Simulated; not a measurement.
**Molecular dynamics of AlClFH3**

input.yaml

```yaml
crystal:
  periodic: [false, false, false]
  atoms:
    - { symbol: Al, position_ang: [-0.656426, -0.090633, -0.151563] }
    - { symbol: Cl, position_ang: [1.437787, 1.0334, -0.518574] }
    - { symbol: H, position_ang: [-0.925112, -1.034154, -1.390198] }
    - { symbol: H, position_ang: [-1.644069, 0.936017, 0.531835] }
    - { symbol: H, position_ang: [1.318338, -0.01313, 0.503624] }
    - { symbol: F, position_ang: [0.469481, -0.831401, 1.024878] }
basis:
  gaussian: { orbitals: "6-31G*" }
hamiltonian:
  xc: pbe0
  dispersion: d4
md:
  timestep: 0.5
  n_steps: 200
  ensemble: nve
  temperature: 300.0
  initial_velocities: maxwell_boltzmann
  seed: 7852
```

Command:

```bash
$ dft run input.yaml --threads 1 --pin off --max-ram 2048MiB --backend cpu --events-out ev --progress --plain --runs-dir out
```

It starts at the highest image of a converged band, a first-order saddle point between two minima.

Output, in part (one step line in 3, the closing report, with atoms numbered from 0):

```
md step     0: t =     0.00 fs  T =   300.0 K  F+E_penalty+E_count = -21875.99881839 eV  E_kin = 0.155112 eV  conserved = -21875.84370639 eV  (23 SCF iters)
md step     3: t =     1.50 fs  T =   292.3 K  F+E_penalty+E_count = -21875.99486316 eV  E_kin = 0.151155 eV  conserved = -21875.84370826 eV  (22 SCF iters)
md step     6: t =     3.00 fs  T =   270.7 K  F+E_penalty+E_count = -21875.98364724 eV  E_kin = 0.139950 eV  conserved = -21875.84369691 eV  (22 SCF iters)
md step     9: t =     4.50 fs  T =   238.8 K  F+E_penalty+E_count = -21875.96716664 eV  E_kin = 0.123488 eV  conserved = -21875.84367860 eV  (23 SCF iters)
md step    12: t =     6.00 fs  T =   202.6 K  F+E_penalty+E_count = -21875.94840983 eV  E_kin = 0.104751 eV  conserved = -21875.84365894 eV  (22 SCF iters)
md step    15: t =     7.50 fs  T =   167.9 K  F+E_penalty+E_count = -21875.93047749 eV  E_kin = 0.086835 eV  conserved = -21875.84364217 eV  (22 SCF iters)
md step    18: t =     9.00 fs  T =   139.6 K  F+E_penalty+E_count = -21875.91579813 eV  E_kin = 0.072163 eV  conserved = -21875.84363517 eV  (22 SCF iters)
md step    21: t =    10.50 fs  T =   119.3 K  F+E_penalty+E_count = -21875.90531587 eV  E_kin = 0.061678 eV  conserved = -21875.84363798 eV  (22 SCF iters)
md step    24: t =    12.00 fs  T =   106.7 K  F+E_penalty+E_count = -21875.89877880 eV  E_kin = 0.055144 eV  conserved = -21875.84363494 eV  (22 SCF iters)
md step    27: t =    13.50 fs  T =   102.6 K  F+E_penalty+E_count = -21875.89667700 eV  E_kin = 0.053059 eV  conserved = -21875.84361845 eV  (22 SCF iters)
md step    30: t =    15.00 fs  T =   111.2 K  F+E_penalty+E_count = -21875.90110368 eV  E_kin = 0.057496 eV  conserved = -21875.84360724 eV  (22 SCF iters)
md step    33: t =    16.50 fs  T =   134.8 K  F+E_penalty+E_count = -21875.91333449 eV  E_kin = 0.069710 eV  conserved = -21875.84362497 eV  (22 SCF iters)
md step    36: t =    18.00 fs  T =   168.7 K  F+E_penalty+E_count = -21875.93086349 eV  E_kin = 0.087200 eV  conserved = -21875.84366377 eV  (22 SCF iters)
md step    39: t =    19.50 fs  T =   203.0 K  F+E_penalty+E_count = -21875.94866491 eV  E_kin = 0.104985 eV  conserved = -21875.84368037 eV  (22 SCF iters)
md step    42: t =    21.00 fs  T =   233.9 K  F+E_penalty+E_count = -21875.96457867 eV  E_kin = 0.120918 eV  conserved = -21875.84366091 eV  (22 SCF iters)
md step    45: t =    22.50 fs  T =   264.9 K  F+E_penalty+E_count = -21875.98064802 eV  E_kin = 0.136987 eV  conserved = -21875.84366065 eV  (21 SCF iters)
md step    48: t =    24.00 fs  T =   295.7 K  F+E_penalty+E_count = -21875.99660627 eV  E_kin = 0.152909 eV  conserved = -21875.84369691 eV  (21 SCF iters)
md step    51: t =    25.50 fs  T =   317.8 K  F+E_penalty+E_count = -21876.00804004 eV  E_kin = 0.164332 eV  conserved = -21875.84370843 eV  (21 SCF iters)
md step    54: t =    27.00 fs  T =   328.3 K  F+E_penalty+E_count = -21876.01340216 eV  E_kin = 0.169719 eV  conserved = -21875.84368331 eV  (21 SCF iters)
md step    57: t =    28.50 fs  T =   332.5 K  F+E_penalty+E_count = -21876.01558989 eV  E_kin = 0.171919 eV  conserved = -21875.84367093 eV  (21 SCF iters)
md step    60: t =    30.00 fs  T =   333.5 K  F+E_penalty+E_count = -21876.01610897 eV  E_kin = 0.172424 eV  conserved = -21875.84368531 eV  (20 SCF iters)
md step    63: t =    31.50 fs  T =   328.3 K  F+E_penalty+E_count = -21876.01344173 eV  E_kin = 0.169762 eV  conserved = -21875.84367990 eV  (23 SCF iters)
md step    66: t =    33.00 fs  T =   319.0 K  F+E_penalty+E_count = -21876.00857382 eV  E_kin = 0.164934 eV  conserved = -21875.84364026 eV  (21 SCF iters)
md step    69: t =    34.50 fs  T =   314.6 K  F+E_penalty+E_count = -21876.00629397 eV  E_kin = 0.162661 eV  conserved = -21875.84363293 eV  (21 SCF iters)
md step    72: t =    36.00 fs  T =   317.0 K  F+E_penalty+E_count = -21876.00754160 eV  E_kin = 0.163878 eV  conserved = -21875.84366343 eV  (21 SCF iters)
md step    75: t =    37.50 fs  T =   319.7 K  F+E_penalty+E_count = -21876.00893130 eV  E_kin = 0.165273 eV  conserved = -21875.84365783 eV  (21 SCF iters)
md step    78: t =    39.00 fs  T =   323.9 K  F+E_penalty+E_count = -21876.01110042 eV  E_kin = 0.167476 eV  conserved = -21875.84362472 eV  (21 SCF iters)
md step    81: t =    40.50 fs  T =   337.2 K  F+E_penalty+E_count = -21876.01796763 eV  E_kin = 0.174339 eV  conserved = -21875.84362818 eV  (21 SCF iters)
md step    84: t =    42.00 fs  T =   358.5 K  F+E_penalty+E_count = -21876.02900385 eV  E_kin = 0.185335 eV  conserved = -21875.84366869 eV  (21 SCF iters)
md step    87: t =    43.50 fs  T =   378.1 K  F+E_penalty+E_count = -21876.03915637 eV  E_kin = 0.195475 eV  conserved = -21875.84368173 eV  (21 SCF iters)
md step    90: t =    45.00 fs  T =   392.6 K  F+E_penalty+E_count = -21876.04664893 eV  E_kin = 0.202993 eV  conserved = -21875.84365561 eV  (21 SCF iters)
md step    93: t =    46.50 fs  T =   407.0 K  F+E_penalty+E_count = -21876.05409258 eV  E_kin = 0.210429 eV  conserved = -21875.84366331 eV  (21 SCF iters)
md step    96: t =    48.00 fs  T =   419.1 K  F+E_penalty+E_count = -21876.06038112 eV  E_kin = 0.216682 eV  conserved = -21875.84369900 eV  (21 SCF iters)
md step    99: t =    49.50 fs  T =   420.9 K  F+E_penalty+E_count = -21876.06129294 eV  E_kin = 0.217599 eV  conserved = -21875.84369421 eV  (21 SCF iters)
md step   102: t =    51.00 fs  T =   413.1 K  F+E_penalty+E_count = -21876.05723889 eV  E_kin = 0.213571 eV  conserved = -21875.84366763 eV  (21 SCF iters)
md step   105: t =    52.50 fs  T =   401.8 K  F+E_penalty+E_count = -21876.05141632 eV  E_kin = 0.207744 eV  conserved = -21875.84367267 eV  (21 SCF iters)
md step   108: t =    54.00 fs  T =   386.2 K  F+E_penalty+E_count = -21876.04338102 eV  E_kin = 0.199687 eV  conserved = -21875.84369409 eV  (21 SCF iters)
md step   111: t =    55.50 fs  T =   362.2 K  F+E_penalty+E_count = -21876.03092824 eV  E_kin = 0.187255 eV  conserved = -21875.84367295 eV  (21 SCF iters)
md step   114: t =    57.00 fs  T =   335.2 K  F+E_penalty+E_count = -21876.01693814 eV  E_kin = 0.173307 eV  conserved = -21875.84363077 eV  (21 SCF iters)
md step   117: t =    58.50 fs  T =   314.8 K  F+E_penalty+E_count = -21876.00639889 eV  E_kin = 0.162753 eV  conserved = -21875.84364542 eV  (21 SCF iters)
md step   120: t =    60.00 fs  T =   298.0 K  F+E_penalty+E_count = -21875.99773579 eV  E_kin = 0.154061 eV  conserved = -21875.84367435 eV  (21 SCF iters)
md step   123: t =    61.50 fs  T =   278.5 K  F+E_penalty+E_count = -21875.98763640 eV  E_kin = 0.143988 eV  conserved = -21875.84364835 eV  (21 SCF iters)
md step   126: t =    63.00 fs  T =   262.1 K  F+E_penalty+E_count = -21875.97911133 eV  E_kin = 0.135497 eV  conserved = -21875.84361430 eV  (21 SCF iters)
md step   129: t =    64.50 fs  T =   256.6 K  F+E_penalty+E_count = -21875.97629240 eV  E_kin = 0.132663 eV  conserved = -21875.84362948 eV  (23 SCF iters)
md step   132: t =    66.00 fs  T =   258.8 K  F+E_penalty+E_count = -21875.97744722 eV  E_kin = 0.133789 eV  conserved = -21875.84365852 eV  (21 SCF iters)
md step   135: t =    67.50 fs  T =   262.2 K  F+E_penalty+E_count = -21875.97919131 eV  E_kin = 0.135549 eV  conserved = -21875.84364279 eV  (21 SCF iters)
md step   138: t =    69.00 fs  T =   269.7 K  F+E_penalty+E_count = -21875.98306678 eV  E_kin = 0.139435 eV  conserved = -21875.84363186 eV  (21 SCF iters)
md step   141: t =    70.50 fs  T =   282.9 K  F+E_penalty+E_count = -21875.98996261 eV  E_kin = 0.146290 eV  conserved = -21875.84367216 eV  (21 SCF iters)
md step   144: t =    72.00 fs  T =   293.1 K  F+E_penalty+E_count = -21875.99522646 eV  E_kin = 0.151541 eV  conserved = -21875.84368590 eV  (21 SCF iters)
md step   147: t =    73.50 fs  T =   297.1 K  F+E_penalty+E_count = -21875.99727367 eV  E_kin = 0.153621 eV  conserved = -21875.84365241 eV  (21 SCF iters)
md step   150: t =    75.00 fs  T =   302.4 K  F+E_penalty+E_count = -21876.00001944 eV  E_kin = 0.156367 eV  conserved = -21875.84365291 eV  (22 SCF iters)
md step   153: t =    76.50 fs  T =   309.6 K  F+E_penalty+E_count = -21876.00379494 eV  E_kin = 0.160100 eV  conserved = -21875.84369480 eV  (22 SCF iters)
md step   156: t =    78.00 fs  T =   309.0 K  F+E_penalty+E_count = -21876.00344806 eV  E_kin = 0.159744 eV  conserved = -21875.84370437 eV  (22 SCF iters)
md step   159: t =    79.50 fs  T =   297.8 K  F+E_penalty+E_count = -21875.99763782 eV  E_kin = 0.153976 eV  conserved = -21875.84366194 eV  (22 SCF iters)
md step   162: t =    81.00 fs  T =   285.0 K  F+E_penalty+E_count = -21875.99098937 eV  E_kin = 0.147334 eV  conserved = -21875.84365513 eV  (22 SCF iters)
md step   165: t =    82.50 fs  T =   271.4 K  F+E_penalty+E_count = -21875.98401834 eV  E_kin = 0.140334 eV  conserved = -21875.84368480 eV  (21 SCF iters)
md step   168: t =    84.00 fs  T =   251.6 K  F+E_penalty+E_count = -21875.97375558 eV  E_kin = 0.130090 eV  conserved = -21875.84366577 eV  (21 SCF iters)
md step   171: t =    85.50 fs  T =   230.3 K  F+E_penalty+E_count = -21875.96271488 eV  E_kin = 0.119083 eV  conserved = -21875.84363190 eV  (22 SCF iters)
md step   174: t =    87.00 fs  T =   215.6 K  F+E_penalty+E_count = -21875.95509525 eV  E_kin = 0.111449 eV  conserved = -21875.84364588 eV  (22 SCF iters)
md step   177: t =    88.50 fs  T =   204.4 K  F+E_penalty+E_count = -21875.94933271 eV  E_kin = 0.105662 eV  conserved = -21875.84367024 eV  (22 SCF iters)
md step   180: t =    90.00 fs  T =   191.5 K  F+E_penalty+E_count = -21875.94263932 eV  E_kin = 0.099000 eV  conserved = -21875.84363935 eV  (22 SCF iters)
md step   183: t =    91.50 fs  T =   183.4 K  F+E_penalty+E_count = -21875.93845754 eV  E_kin = 0.094845 eV  conserved = -21875.84361218 eV  (21 SCF iters)
md step   186: t =    93.00 fs  T =   185.8 K  F+E_penalty+E_count = -21875.93970344 eV  E_kin = 0.096051 eV  conserved = -21875.84365260 eV  (21 SCF iters)
md step   189: t =    94.50 fs  T =   189.9 K  F+E_penalty+E_count = -21875.94188069 eV  E_kin = 0.098207 eV  conserved = -21875.84367407 eV  (21 SCF iters)
md step   192: t =    96.00 fs  T =   191.2 K  F+E_penalty+E_count = -21875.94251464 eV  E_kin = 0.098872 eV  conserved = -21875.84364277 eV  (20 SCF iters)
md step   195: t =    97.50 fs  T =   196.3 K  F+E_penalty+E_count = -21875.94515735 eV  E_kin = 0.101519 eV  conserved = -21875.84363817 eV  (23 SCF iters)
md step   198: t =    99.00 fs  T =   206.0 K  F+E_penalty+E_count = -21875.95019915 eV  E_kin = 0.106519 eV  conserved = -21875.84368014 eV  (21 SCF iters)
md step   200: t =   100.00 fs  T =   210.1 K  F+E_penalty+E_count = -21875.95230557 eV  E_kin = 0.108611 eV  conserved = -21875.84369498 eV  (23 SCF iters)
Total energy: -21875.95233890 eV, -803.9264204017 hartree
Atom 0 at    -0.788180    -0.301505     0.001133 Å, force    -0.178735     0.322478     0.042817 eV/Å
Atom 1 at     1.709595     1.307420    -0.695111 Å, force    -0.181361    -0.064952    -0.001851 eV/Å
Atom 2 at    -0.952592    -0.914674    -1.444797 Å, force     0.101637    -0.071541    -0.088405 eV/Å
Atom 3 at    -1.659898     0.882436     0.586479 Å, force    -0.029094     0.141751    -0.097916 eV/Å
Atom 4 at     2.561266     0.756410     0.094156 Å, force    -0.041298    -0.052628     0.047245 eV/Å
Atom 5 at     0.085771    -1.087553     1.159151 Å, force     0.328850    -0.275107     0.098110 eV/Å
Dipole moment:     0.334679     0.116527    -0.083268 e Å
```

The run went to its last step. The conserved energy stayed within 0.017 meV per atom of its start (net change 0.0018 meV per atom), so the integration is sound. A run of 0.1 ps of so small a system gives no equilibrium averages. The orbitals stay closed-shell, which can raise the energy where a bond breaks towards radicals; this wasn't checked here.

The step under study would form Al1–F6, Cl2–H5 and break Al1–Cl2, H5–F6. These pairs go: Al1–F6 1.79 → 1.65 Å, Cl2–H5 1.47 → 1.29 Å, Al1–Cl2 2.40 → 3.05 Å, H5–F6 1.29 → 3.27 Å. In the last frame they stand as after the step (other bonds may differ from the relaxed reactants and products). It ends as AlFH2 + ClH. Pairs count as bonded within 1.25 times the sum of covalent radii (0.12 Å more for H–H).

Last frame:

```xyz
6
Properties=species:S:1:pos:R:3
Al -0.788 -0.301 0.001
Cl 1.710 1.307 -0.695
H -0.953 -0.915 -1.445
H -1.660 0.882 0.587
H 2.561 0.756 0.094
F 0.086 -1.088 1.159
```

Run time: 7 min on 1 thread of Intel(R) Xeon(R) Platinum 8259CL CPU @ 2.50GHz (Skylake/Cascade Lake), on a shared host, peak memory 0.18 GiB.
